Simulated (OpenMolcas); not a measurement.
# A workflow on triplet MgO

We compute a single-point energy (ROHF/STO-3G), then a single-point energy (CASSCF(8,8)/STO-3G), then the energy (CASPT2(8,8)/STO-3G), then the energy, then the energy (SC-NEVPT2(8,8)/STO-3G), then a single-point energy, then the energy (MC-PDFT[tPBE](8,8)/STO-3G) of triplet MgO. 

The results are computed with OpenMolcas 26.06.

### 1 The system as given

The species is MgO (2 atoms), meant as a triplet with charge 0. As SMILES of the parent species, `[O]=[Mg]`. The shape comes from GFN2-xTB, which is rough for such elements, and wasn't checked as a minimum. That shape belongs to the parent species and isn't relaxed for this state.

Bond lengths: O1–Mg2 1.642 Å.

### 2 The energy at ROHF/STO-3G (run 1)

coord.xyz

```xyz
2

O      0.000000     0.000000     0.000000
Mg     0.000000     0.000000     1.641970
```

step1.input

```
&GATEWAY
 BasLib=$CurrDir
 Coord=coord.xyz
 Basis=STO-3G
 Group=NoSym

&SEWARD

&SCF
 UHF
 Spin=3
 PrOrbitals=1 1

&RASSCF
 FileOrb=$Project.UnaOrb
 Spin=3
 Nactel=2 0 0
 Inactive=9
 Ras2=2
 OutOrbitals=Canonical
 OrbListing=Nothing
```

The basis set STO-3G is read from a file made from the Basis Set Exchange's data (not shown).

On the command line:

```console
export MOLCAS_MEM=1860
pymolcas step1.input > step1.log
```

What it wrote:

```text
--- Start Module: gateway ---
[...]
--- Stop Module: gateway /rc=_RC_ALL_IS_WELL_ ---
[...]
      Basis functions           14
[...]
--- Start Module: scf ---
[...]
       Convergence after  19 Iterations
[...]
::    Total SCF energy                               -270.8501072473
[...]
      Total spin, S                                     1.0025512308
[...]
--- Stop Module: scf /rc=_RC_ALL_IS_WELL_ ---
[...]
--- Start Module: rasscf ---
[...]
      Number of active orbitals                  2
[...]
      Spin quantum number                      1.0
[...]
      Active orbitals                            2
[...]
      Number of CSFs                             1
[...]
      Number of root(s) required                 1
[...]
      Convergence after  7 iterations
[...]
      printout of CI-coefficients larger than  0.05 for root  1
      energy=    -270.847711
      conf/sym  11     Coeff  Weight
             1  uu   1.00000 1.00000
      Natural orbitals and occupation numbers for root  1
      sym 1:   1.000000   1.000000
      ************************************************************************************************************************
      *                                                    Final results                                                     *
[...]
::    RASSCF root number  1 Total energy:   -270.84771106
[...]
      Total electronic charge=   20.000000
      Total            charge=   -0.000000
[...]
      Dipole Moment (debye):
      Origin of the operator (angstrom)=    0.0000    0.0000    0.9851
                   X=  4.6385E-14               Y=  3.2220E-13               Z=  3.2469E+00           Total=  3.2469E+00
      Quadrupole Moment (debye*angstrom):
[...]
--- Stop Module: rasscf /rc=_RC_ALL_IS_WELL_ ---
[...]
```

Wall time 3.3 s (1 thread of AMD EPYC 7R43 (Zen 3), shared host); peak memory 0.37 GiB.

### 3 The energy at CASSCF(8,8)/STO-3G (run 2)

coord.xyz is that of step 2.

step2.input

```
>>> EXPORT MOLCAS_PRINT=2

&GATEWAY
 BasLib = $CurrDir
 Coord = coord.xyz
 Basis = STO-3G
 Group = NoSym

&SEWARD

&RASSCF
 FileOrb = $CurrDir/step1.RasOrb
 Spin = 3
 Nactel = 8 0 0
 Inactive = 6
 Ras2 = 8
 OrbListing = Nothing
```

The basis set STO-3G is read from a file made from the Basis Set Exchange's data (not shown).

On the command line:

```console
export MOLCAS_MEM=1860
pymolcas step2.input > step2.log
```

What it wrote:

```text
--- Start Module: gateway ---
[...]
--- Stop Module: gateway /rc=_RC_ALL_IS_WELL_ ---
--- Start Module: seward ---
[...]
      Basis functions           14
--- Stop Module: seward /rc=_RC_ALL_IS_WELL_ ---
--- Start Module: rasscf ---
[...]
      Number of active orbitals                  8
[...]
      Spin quantum number                      1.0
[...]
      Active orbitals                            8
[...]
      Number of CSFs                          2352
[...]
      Number of root(s) required                 1
[...]
      Convergence after  8 iterations
[...]
      printout of CI-coefficients larger than  0.05 for root  1
      energy=    -270.877612
      conf/sym  11111111     Coeff  Weight
             5  22u2u000   0.98547 0.97114
      Natural orbitals and occupation numbers for root  1
      sym 1:   1.998117   1.971281   0.998606   1.988955   0.999121   0.009933   0.015519   0.018466
      ************************************************************************************************************************
      *                                                    Final results                                                     *
[...]
::    RASSCF root number  1 Total energy:   -270.87761202
[...]
      Total electronic charge=   20.000000
      Total            charge=   -0.000000
[...]
      Dipole Moment (debye):
      Origin of the operator (angstrom)=    0.0000    0.0000    0.9851
                   X=  2.4307E-14               Y=  1.7142E-13               Z=  2.5629E+00           Total=  2.5629E+00
      Quadrupole Moment (debye*angstrom):
[...]
--- Stop Module: rasscf /rc=_RC_ALL_IS_WELL_ ---
[...]
```

Run time: 2.5 s. Hardware: 1 thread of AMD EPYC 7R43 (Zen 3), shared host; peak memory 0.37 GiB.

### 4 The energy at CASPT2(8,8)/STO-3G (run 3)

coord.xyz is that of step 3.

step3.inp

```
&GATEWAY
 BasLib = $CurrDir
 Coord = coord.xyz
 Basis = STO-3G
 Group = NoSym

&SEWARD

&RASSCF
 FileOrb = $CurrDir/step2.RasOrb
 Spin = 3
 Nactel = 8 0 0
 Inactive = 6
 Ras2 = 8
 OrbListing = Nothing

&CASPT2
 IPEA = 0.25
 Imaginary = 0.1
 Frozen = 2
```

The basis set STO-3G is read from a file made from the Basis Set Exchange's data (not shown).

On the command line:

```console
export MOLCAS_MEM=1860
pymolcas step3.inp > step3.log
```

What it wrote:

```text
--- Start Module: gateway ---
[...]
--- Stop Module: gateway /rc=_RC_ALL_IS_WELL_ ---
[...]
      Basis functions           14
[...]
--- Start Module: rasscf ---
[...]
      Number of active orbitals                  8
[...]
      Spin quantum number                      1.0
[...]
      Active orbitals                            8
[...]
      Number of CSFs                          2352
[...]
      Number of root(s) required                 1
[...]
      Convergence after  5 iterations
[...]
      printout of CI-coefficients larger than  0.05 for root  1
      energy=    -270.877612
      conf/sym  11111111     Coeff  Weight
             5  22u2u000  -0.98547 0.97114
      Natural orbitals and occupation numbers for root  1
      sym 1:   1.998117   1.971282   0.998606   1.988957   0.999120   0.009933   0.015517   0.018466
      ************************************************************************************************************************
      *                                                    Final results                                                     *
[...]
::    RASSCF root number  1 Total energy:   -270.87761202
[...]
      Total electronic charge=   20.000000
      Total            charge=   -0.000000
[...]
      Dipole Moment (debye):
      Origin of the operator (angstrom)=    0.0000    0.0000    0.9851
                   X=  2.4307E-14               Y=  1.7142E-13               Z=  2.5629E+00           Total=  2.5629E+00
      Quadrupole Moment (debye*angstrom):
[...]
--- Stop Module: rasscf /rc=_RC_ALL_IS_WELL_ ---
--- Start Module: caspt2 ---
[...]
 ###    WARNING: User changed nr of frozen orbitals.                         ###
 ###############################################################################
[...]
      E2 (Variational):          -0.0154637438
      Total energy:            -270.8930757596
[...]
      Reference weight:           0.99700
[...]
::    CASPT2 Root  1     Total energy:   -270.89307576
[...]
--- Stop Module: caspt2 /rc=_RC_ALL_IS_WELL_ ---
[...]
```

Wall time 2.8 s (1 thread of AMD EPYC 7R43 (Zen 3), shared host); peak memory 0.37 GiB.

### 5 The energy at CASPT2[IPEA 0](8,8)/STO-3G (run 4)

coord.xyz is that of step 4.

step4.inp

```
&gateway
  baslib = $CurrDir
  coord = coord.xyz
  basis = STO-3G
  group = NoSym

&seward

&rasscf
  fileorb = $CurrDir/step2.RasOrb
  spin = 3
  nactel = 8 0 0
  inactive = 6
  ras2 = 8
  orblisting = Nothing

&caspt2
  ipea = 0
  imaginary = 0.1
  frozen = 2
```

The basis set STO-3G is read from a file made from the Basis Set Exchange's data (not shown).

On the command line:

```console
export MOLCAS_MEM=1860
pymolcas step4.inp > step4.log
```

What it wrote:

```text
--- Start Module: gateway ---
[...]
--- Stop Module: gateway /rc=_RC_ALL_IS_WELL_ ---
[...]
      Basis functions           14
[...]
--- Start Module: rasscf ---
[...]
      Number of active orbitals                  8
[...]
      Spin quantum number                      1.0
[...]
      Active orbitals                            8
[...]
      Number of CSFs                          2352
[...]
      Number of root(s) required                 1
[...]
      Convergence after  5 iterations
[...]
      printout of CI-coefficients larger than  0.05 for root  1
      energy=    -270.877612
      conf/sym  11111111     Coeff  Weight
             5  22u2u000  -0.98547 0.97114
      Natural orbitals and occupation numbers for root  1
      sym 1:   1.998117   1.971282   0.998606   1.988957   0.999120   0.009933   0.015517   0.018466
      ************************************************************************************************************************
      *                                                    Final results                                                     *
[...]
::    RASSCF root number  1 Total energy:   -270.87761202
[...]
      Total electronic charge=   20.000000
      Total            charge=   -0.000000
[...]
      Dipole Moment (debye):
      Origin of the operator (angstrom)=    0.0000    0.0000    0.9851
                   X=  2.4307E-14               Y=  1.7142E-13               Z=  2.5629E+00           Total=  2.5629E+00
      Quadrupole Moment (debye*angstrom):
[...]
--- Stop Module: rasscf /rc=_RC_ALL_IS_WELL_ ---
--- Start Module: caspt2 ---
[...]
 ###    WARNING: User changed nr of frozen orbitals.                         ###
 ###############################################################################
[...]
      E2 (Variational):          -0.0155662542
      Total energy:            -270.8931782700
[...]
      Reference weight:           0.99696
[...]
::    CASPT2 Root  1     Total energy:   -270.89317827
[...]
--- Stop Module: caspt2 /rc=_RC_ALL_IS_WELL_ ---
[...]
```

It took 2.9 s on 1 thread of AMD EPYC 7R43 (Zen 3), shared host; peak memory 0.37 GiB.

### 6 The energy at SC-NEVPT2(8,8)/STO-3G (run 5)

coord.xyz is that of step 5.

step5.input

```
&GATEWAY
BasLib = $CurrDir
Coord = coord.xyz
Basis = STO-3G
Group = NoSym
&SEWARD
&RASSCF
FileOrb = $CurrDir/step2.RasOrb
Spin = 3
Nactel = 8 0 0
Inactive = 6
Ras2 = 8
OrbListing = Nothing
&CASPT2
SC-NEVPT2
Frozen = 2
```

The basis set STO-3G is read from a file made from the Basis Set Exchange's data (not shown).

On the command line:

```console
export MOLCAS_MEM=1860
pymolcas step5.input > step5.log
```

What it wrote:

```text
--- Start Module: gateway ---
[...]
--- Stop Module: gateway /rc=_RC_ALL_IS_WELL_ ---
[...]
      Basis functions           14
[...]
--- Start Module: rasscf ---
[...]
      Number of active orbitals                  8
[...]
      Spin quantum number                      1.0
[...]
      Active orbitals                            8
[...]
      Number of CSFs                          2352
[...]
      Number of root(s) required                 1
[...]
      Convergence after  5 iterations
[...]
      printout of CI-coefficients larger than  0.05 for root  1
      energy=    -270.877612
      conf/sym  11111111     Coeff  Weight
             5  22u2u000  -0.98547 0.97114
      Natural orbitals and occupation numbers for root  1
      sym 1:   1.998117   1.971282   0.998606   1.988957   0.999120   0.009933   0.015517   0.018466
      ************************************************************************************************************************
      *                                                    Final results                                                     *
[...]
::    RASSCF root number  1 Total energy:   -270.87761202
[...]
      Total electronic charge=   20.000000
      Total            charge=   -0.000000
[...]
      Dipole Moment (debye):
      Origin of the operator (angstrom)=    0.0000    0.0000    0.9851
                   X=  2.4307E-14               Y=  1.7142E-13               Z=  2.5629E+00           Total=  2.5629E+00
      Quadrupole Moment (debye*angstrom):
[...]
--- Stop Module: rasscf /rc=_RC_ALL_IS_WELL_ ---
--- Start Module: caspt2 ---
[...]
 ###    WARNING: User changed nr of frozen orbitals.                         ###
 ###############################################################################
[...]
      E2 (Variational):          -0.0146453226
[...]
      E2 (Variational):          -0.0145767939
      Total energy:            -270.8921888097
[...]
      Reference weight:           0.99732
[...]
::    SC-NEVPT2 Root  1     Total energy:   -270.89218881
[...]
--- Stop Module: caspt2 /rc=_RC_ALL_IS_WELL_ ---
[...]
```

Run time: 3.6 s. Hardware: 1 thread of AMD EPYC 7R43 (Zen 3), shared host; peak memory 0.37 GiB.

### 7 The energy at PC-NEVPT2(8,8)/STO-3G (run 6)

coord.xyz is that of step 6.

step6.inp

```
* MgO NEVPT2

&GATEWAY
 BASLIB=$CurrDir
 COORD=coord.xyz
 BASIS=STO-3G
 GROUP=NoSym

&SEWARD

&RASSCF
 FILEORB=$CurrDir/step2.RasOrb
 SPIN=3
 NACTEL=8 0 0
 INACTIVE=6
 RAS2=8
 ORBLISTING=Nothing

&CASPT2
 PC-NEVPT2
 FROZEN=2
```

The basis set STO-3G is read from a file made from the Basis Set Exchange's data (not shown).

On the command line:

```console
export MOLCAS_MEM=1860
pymolcas step6.inp > step6.log
```

What it wrote:

```text
--- Start Module: gateway ---
[...]
--- Stop Module: gateway /rc=_RC_ALL_IS_WELL_ ---
[...]
      Basis functions           14
[...]
--- Start Module: rasscf ---
[...]
      Number of active orbitals                  8
[...]
      Spin quantum number                      1.0
[...]
      Active orbitals                            8
[...]
      Number of CSFs                          2352
[...]
      Number of root(s) required                 1
[...]
      Convergence after  5 iterations
[...]
      printout of CI-coefficients larger than  0.05 for root  1
      energy=    -270.877612
      conf/sym  11111111     Coeff  Weight
             5  22u2u000  -0.98547 0.97114
      Natural orbitals and occupation numbers for root  1
      sym 1:   1.998117   1.971282   0.998606   1.988957   0.999120   0.009933   0.015517   0.018466
      ************************************************************************************************************************
      *                                                    Final results                                                     *
[...]
::    RASSCF root number  1 Total energy:   -270.87761202
[...]
      Total electronic charge=   20.000000
      Total            charge=   -0.000000
[...]
      Dipole Moment (debye):
      Origin of the operator (angstrom)=    0.0000    0.0000    0.9851
                   X=  2.4307E-14               Y=  1.7142E-13               Z=  2.5629E+00           Total=  2.5629E+00
      Quadrupole Moment (debye*angstrom):
[...]
--- Stop Module: rasscf /rc=_RC_ALL_IS_WELL_ ---
--- Start Module: caspt2 ---
[...]
 ###    WARNING: User changed nr of frozen orbitals.                         ###
 ###############################################################################
[...]
      E2 (Variational):          -0.0146453226
[...]
      E2 (Variational):          -0.0145767939
      Total energy:            -270.8921888097
[...]
      Reference weight:           0.99732
[...]
::    PC-NEVPT2 Root  1     Total energy:   -270.89225734
[...]
--- Stop Module: caspt2 /rc=_RC_ALL_IS_WELL_ ---
[...]
```

It took 3.6 s on 1 thread of AMD EPYC 7R43 (Zen 3), shared host; peak memory 0.37 GiB.

### 8 The energy at MC-PDFT[tPBE](8,8)/STO-3G (run 7)

coord.xyz is that of step 7.

step7.inp

```
&gateway
  baslib=$CurrDir
  coord=coord.xyz
  basis=STO-3G
  group=NoSym

&seward

&rasscf
  fileorb=$CurrDir/step2.RasOrb
  spin=3
  nactel=8 0 0
  inactive=6
  ras2=8
  orblisting=Nothing

&mcpdft
  ksdft=T:PBE
```

The basis set STO-3G is read from a file made from the Basis Set Exchange's data (not shown).

On the command line:

```console
export MOLCAS_MEM=1860
pymolcas step7.inp > step7.log
```

What it wrote:

```text
--- Start Module: gateway ---
[...]
--- Stop Module: gateway /rc=_RC_ALL_IS_WELL_ ---
[...]
      Basis functions           14
[...]
--- Start Module: rasscf ---
[...]
      Number of active orbitals                  8
[...]
      Spin quantum number                      1.0
[...]
      Active orbitals                            8
[...]
      Number of CSFs                          2352
[...]
      Number of root(s) required                 1
[...]
      Convergence after  5 iterations
[...]
      printout of CI-coefficients larger than  0.05 for root  1
      energy=    -270.877612
      conf/sym  11111111     Coeff  Weight
             5  22u2u000  -0.98547 0.97114
      Natural orbitals and occupation numbers for root  1
      sym 1:   1.998117   1.971282   0.998606   1.988957   0.999120   0.009933   0.015517   0.018466
      ************************************************************************************************************************
      *                                                    Final results                                                     *
[...]
::    RASSCF root number  1 Total energy:   -270.87761202
[...]
      Total electronic charge=   20.000000
      Total            charge=   -0.000000
[...]
      Dipole Moment (debye):
      Origin of the operator (angstrom)=    0.0000    0.0000    0.9851
                   X=  2.4307E-14               Y=  1.7142E-13               Z=  2.5629E+00           Total=  2.5629E+00
      Quadrupole Moment (debye*angstrom):
[...]
--- Stop Module: rasscf /rc=_RC_ALL_IS_WELL_ ---
--- Start Module: mcpdft ---
[...]
 ###    WARNING: Deprecation warning: KSDF should be replaced                ###
 ###    with FUNC keyword                                                    ###
 ###############################################################################
[...]
::    MCPDFT root number  1 Total energy:   -271.33212676
--- Stop Module: mcpdft /rc=_RC_ALL_IS_WELL_ ---
[...]
```

Run time: 2.9 s. Hardware: 1 thread of AMD EPYC 7R43 (Zen 3), shared host; peak memory 0.37 GiB.

### 9 Results

| quantity | value |
| --- | --- |
| run 1, ROHF/STO-3G: total energy | -270.84771 Eh |
| run 1, ROHF/STO-3G: dipole moment | 3.25 D |
| run 2, CASSCF(8,8)/STO-3G: total energy | -270.87761 Eh |
| run 2, CASSCF(8,8)/STO-3G: dipole moment (CASSCF density) | 2.56 D |
| run 3, CASPT2(8,8)/STO-3G: total energy | -270.89308 Eh |
| run 3, CASPT2(8,8)/STO-3G: dipole moment (CASSCF density) | 2.56 D |
| run 4, CASPT2[IPEA 0](8,8)/STO-3G: total energy | -270.89318 Eh |
| run 4, CASPT2[IPEA 0](8,8)/STO-3G: dipole moment (CASSCF density) | 2.56 D |
| run 5, SC-NEVPT2(8,8)/STO-3G: total energy | -270.89219 Eh |
| run 5, SC-NEVPT2(8,8)/STO-3G: dipole moment (CASSCF density) | 2.56 D |
| run 6, PC-NEVPT2(8,8)/STO-3G: total energy | -270.89226 Eh |
| run 6, PC-NEVPT2(8,8)/STO-3G: dipole moment (CASSCF density) | 2.56 D |
| run 7, MC-PDFT[tPBE](8,8)/STO-3G: total energy | -271.33213 Eh |
| run 7, MC-PDFT[tPBE](8,8)/STO-3G: dipole moment (CASSCF density) | 2.56 D |
